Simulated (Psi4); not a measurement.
# C4H6O2 (methyl acrylate) at PBE0/6-31G(d) (spherical functions)

What is the energy change on altering one bond length of C4H6O2 (methyl acrylate) at PBE0/6-31G* (spherical functions)? 

The calculation is run with Psi4 1.11.

2 further runs of the same task are left out: 2 set aside as unsound or not needed.

### 1 The system as given

The species is C4H6O2 (12 atoms), meant as a singlet with charge 0. SMILES: `C=CC(=O)OC`. Geometry: relaxed at PBE0-D4/def2-TZVP. This is one conformer, not always the lowest.

Bond lengths: C1–C2 1.325 Å, C2–C3 1.478 Å, C3–O4 1.203 Å, C3–O5 1.341 Å, O5–C6 1.423 Å, C1–H7 1.084 Å, C1–H8 1.083 Å, C2–H9 1.084 Å, C6–H10 1.091 Å, C6–H11 1.088 Å, C6–H12 1.091 Å. Some angles: C1–C2–C3 120.5°, C2–C3–O4 125.8°, C2–C3–O5 110.7°, O4–C3–O5 123.5°, C3–O5–C6 115.1°, C1–C2–H9 122.5°, C3–C2–H9 117.0°, C2–C1–H7 120.1°, C2–C1–H8 121.6°, O5–C6–H10 110.6°.

### 2 Energy and forces at PBE0/6-31G(d) (spherical functions)

input.json reads:

```json
{
  "schema_name": "qcschema_input",
  "schema_version": 1,
  "molecule": {
    "schema_name": "qcschema_molecule",
    "schema_version": 2,
    "symbols": ["C", "C", "C", "O", "O", "C", "H", "H", "H", "H", "H", "H"],
    "geometry": [-4.13547665, 2.21759361, 0.06273891, -1.69697406, 2.01936134, 0.59979907, -0.25001077, -0.23905035, -0.18122474, -1.08300204, -2.02503052, -1.31600527, 2.1686497, -0.04856596, 0.54934338, 3.72842964, -2.13501258, -0.11395049, -5.08808759, 0.71696209, -0.95733525, -5.22622657, 3.85768691, 0.61926325, -0.67293147, 3.47369456, 1.61495995, 3.77623971, -2.38332259, -2.16014593, 5.60284899, -1.68809235, 0.60149983, 3.02186105, -3.87091499, 0.74549696],
    "molecular_charge": 0,
    "molecular_multiplicity": 1,
    "fix_symmetry": "c1",
    "fix_com": true,
    "fix_orientation": true
  },
  "driver": "gradient",
  "model": {
    "method": "pbe0",
    "basis": "6-31G*"
  },
  "keywords": {
    "puream": true,
    "e_convergence": 1e-09,
    "d_convergence": 1e-08,
    "scf_type": "pk",
    "dft_radial_points": 99,
    "dft_spherical_points": 590,
    "scf_properties": ["LOWDIN_CHARGES", "WIBERG_LOWDIN_INDICES", "MAYER_INDICES"]
  }
}
```

The run is started by

```
psi4 --qcschema input.json -n 1 --memory 1600MB
```

stdout, cut to the lines that bear on the results:

```text
[...]
  Running in c1 symmetry.
[...]
  Nuclear repulsion =  228.790797144461465
[...]
  Multiplicity = 1
[...]
  Nalpha       = 23
  Nbeta        = 23
[...]
    Number of basis functions: 96
[...]
   @RKS iter   1:  -305.86380604264741   -4.39542e-01   7.61609e-03 DIIS/ADIIS
[...]
   @RKS iter  13:  -306.11279751226039   -1.19371e-12   5.29393e-09 DIIS
[...]
    Orbital Energies [Eh]
    ---------------------
    Doubly Occupied:
       1A    -19.265555     2A    -19.202802     3A    -10.353112
       4A    -10.275253     5A    -10.244208     6A    -10.243113
       7A     -1.137115     8A     -1.042942     9A     -0.820293
      10A     -0.751725    11A     -0.641941    12A     -0.568831
      13A     -0.531815    14A     -0.498176    15A     -0.493066
      16A     -0.458132    17A     -0.428522    18A     -0.411792
      19A     -0.394225    20A     -0.367906    21A     -0.313023
      22A     -0.294251    23A     -0.285482
[...]
  @RKS Final Energy:  -306.11279751226039
   => Energetics <=
    Nuclear Repulsion Energy =            228.7907971444614645
    One-Electron Energy =                -869.6572571907013298
    Two-Electron Energy =                 365.7118168490075050
    DFT Exchange-Correlation Energy =     -30.9581543150280822
    Empirical Dispersion Energy =           0.0000000000000000
    VV10 Nonlocal Energy =                  0.0000000000000000
    Total Energy =                       -306.1127975122603857
[...]
 Multipole Moments:
 ------------------------------------------------------------------------------------
     Multipole            Electronic (a.u.)      Nuclear  (a.u.)        Total (a.u.)
 ------------------------------------------------------------------------------------
 L = 1.  Multiply by 2.5417464519 to convert [e a0] to [Debye]
 Dipole X            :          4.3194301           -4.0253056            0.2941245
 Dipole Y            :          5.7181062           -5.3054061            0.4127001
 Dipole Z            :          3.7540189           -3.4653798            0.2886390
 Magnitude           :                                                    0.5832179
[...]
  -Total Gradient:
     Atom            X                  Y                   Z
    ------   -----------------  -----------------  -----------------
       1        0.005733827288    -0.000260719424     0.001358573098
       2       -0.006389974958    -0.000319347748    -0.001826021529
       3       -0.002269965358    -0.007429803627    -0.004433219835
       4        0.005316847091     0.010625222451     0.006852482867
       5       -0.004344877969    -0.001836567153    -0.002069549738
       6        0.001328339145    -0.000572519417     0.000037702153
       7        0.001093591940     0.001057123145     0.000835083324
       8        0.001458285571    -0.001273603432    -0.000273673157
       9       -0.000938042259    -0.001258715434    -0.000888926353
      10       -0.000053386477     0.000307105758     0.001765441913
      11       -0.001496865938    -0.000572215503    -0.000690497423
      12        0.000569840283     0.001536206708    -0.000664297093
[...]
```

Run time: 35 s. Hardware: 1 thread of Intel Xeon Platinum 8488C (Sapphire Rapids), shared host; peak memory 0.89 GiB.

### 3 The distorted shape at the same level

calc.py reads:

```python
import psi4

psi4.set_memory('1600 MB')
psi4.set_num_threads(1)
psi4.core.set_output_file('c4h6o2.out', False)

m = psi4.geometry("""
C     -4.01051662     2.48551331     0.23297111
C     -1.57201403     2.28728104     0.77003127
C     -0.12505074     0.02886935    -0.01099254
O     -1.08300204    -2.02503052    -1.31600527
O      2.29360973     0.21935374     0.71957558
C      3.85338967    -1.86709287     0.05628171
H     -4.96312756     0.98488179    -0.78710306
H     -5.10126654     4.12560661     0.78949545
H     -0.54797144     3.74161426     1.78519214
H      3.90119974    -2.11540289    -1.98991373
H      5.72780902    -1.42017265     0.77173202
H      3.14682108    -3.60299529     0.91572915
units au
symmetry c1
""")

psi4.set_options({
    'basis': '6-31G*',
    'reference': 'rks',
    'puream': True,
    'e_convergence': 1e-09,
    'd_convergence': 1e-08,
    'scf_type': 'pk',
    'dft_radial_points': 99,
    'dft_spherical_points': 590,
})

E, wfn = psi4.gradient("PBE0", return_wfn=True)
psi4.oeprop(wfn, "MAYER_INDICES", "QUADRUPOLE", "MULLIKEN_CHARGES", title="PBE0")
print('gradient / Eh bohr^-1')
print(E.np.round(6))
print(f'energy = {wfn.energy():.10f} Eh')
```

The run is started by

```
python calc.py
```

c4h6o2.out, cut to the lines that bear on the results:

```text
[...]
  Running in c1 symmetry.
[...]
  Nuclear repulsion =  223.570553040875694
[...]
  Multiplicity = 1
[...]
  Nalpha       = 23
  Nbeta        = 23
[...]
    Number of basis functions: 96
[...]
   @RKS iter   1:  -305.81694950647881   -6.71117e-01   7.85061e-03 ADIIS/DIIS
[...]
   @RKS iter  13:  -306.08061728462371   -1.08002e-12   9.92507e-09 DIIS
[...]
    Orbital Energies [Eh]
    ---------------------
    Doubly Occupied:
       1A    -19.286532     2A    -19.200064     3A    -10.371828
       4A    -10.279957     5A    -10.253249     6A    -10.250158
       7A     -1.133320     8A     -0.965553     9A     -0.826936
      10A     -0.759609    11A     -0.648569    12A     -0.576146
      13A     -0.531374    14A     -0.499758    15A     -0.498613
      16A     -0.447402    17A     -0.431623    18A     -0.393584
      19A     -0.392487    20A     -0.364369    21A     -0.311855
      22A     -0.282144    23A     -0.268155
[...]
  @RKS Final Energy:  -306.08061728462371
   => Energetics <=
    Nuclear Repulsion Energy =            223.5705530408756943
    One-Electron Energy =                -859.3206324132488589
    Two-Electron Energy =                 360.5264699790054692
    DFT Exchange-Correlation Energy =     -30.8570078912559822
    Empirical Dispersion Energy =           0.0000000000000000
    VV10 Nonlocal Energy =                  0.0000000000000000
    Total Energy =                       -306.0806172846237132
[...]
  -Total Gradient:
     Atom            X                  Y                   Z
    ------   -----------------  -----------------  -----------------
       1        0.009218912365    -0.000264183138     0.002269534809
       2       -0.008282381187     0.012482944101     0.004249989260
       3        0.045362755059     0.106310303767     0.066421416653
       4       -0.061897338505    -0.127589441901    -0.081687395009
       5        0.017917598387     0.007097024488     0.008338697092
       6       -0.002463393562     0.003316922365     0.001046971385
       7        0.000338399089     0.001206526442     0.000713653654
       8        0.001224383575    -0.001519087449    -0.000460509290
       9       -0.002207537118    -0.000238307049    -0.000697191624
      10        0.000932925973    -0.000207468677     0.001157825907
      11       -0.001456673275    -0.001151401619    -0.000978431191
      12        0.001318432825     0.000559976767    -0.000371018264
[...]
```

Standard output:

```text
gradient / Eh bohr^-1
[[ 0.009219 -0.000264  0.00227 ]
 [-0.008282  0.012483  0.00425 ]
 [ 0.045363  0.10631   0.066421]
 [-0.061897 -0.127589 -0.081687]
 [ 0.017918  0.007097  0.008339]
 [-0.002463  0.003317  0.001047]
 [ 0.000338  0.001207  0.000714]
 [ 0.001224 -0.001519 -0.000461]
 [-0.002208 -0.000238 -0.000697]
 [ 0.000933 -0.000207  0.001158]
 [-0.001457 -0.001151 -0.000978]
 [ 0.001318  0.00056  -0.000371]]
energy = -306.0806172846 Eh
```

Run time: 36 s. Hardware: 1 thread of Intel Xeon Platinum 8488C (Sapphire Rapids), shared host; peak memory 0.89 GiB.

### 4 Summary of results

At PBE0/6-31G* (spherical functions):

```
                                                         quantity          value
                                        first shape: total energy  -306.11280 Eh
                                       first shape: dipole moment         1.48 D
                                         first shape: HOMO energy       -7.77 eV
                                         first shape: LUMO energy       -0.95 eV
                                       first shape: HOMO–LUMO gap        6.82 eV
                            first shape: largest force on an atom     0.705 eV/Å
                                    distorted shape: total energy  -306.08062 Eh
                                   distorted shape: dipole moment         2.26 D
                                     distorted shape: HOMO energy       -7.30 eV
                                     distorted shape: LUMO energy       -1.48 eV
                                   distorted shape: HOMO–LUMO gap        5.81 eV
                        distorted shape: largest force on an atom     8.416 eV/Å
energy change with the C3–O4 bond stretched from 1.203 to 1.384 Å       0.876 eV
```

What this shows: With the C3–O4 bond stretched from 1.203 to 1.384 Å the energy rises by 0.88 eV (20.2 kcal/mol). The first shape isn't relaxed at this level, so the change isn't measured from a minimum. The largest force (first shape) is 0.71 eV/Å: the shape isn't a stationary point for this species at this level. Mulliken charges (distorted shape) run from -0.56 on O4 to +0.60 on C3.
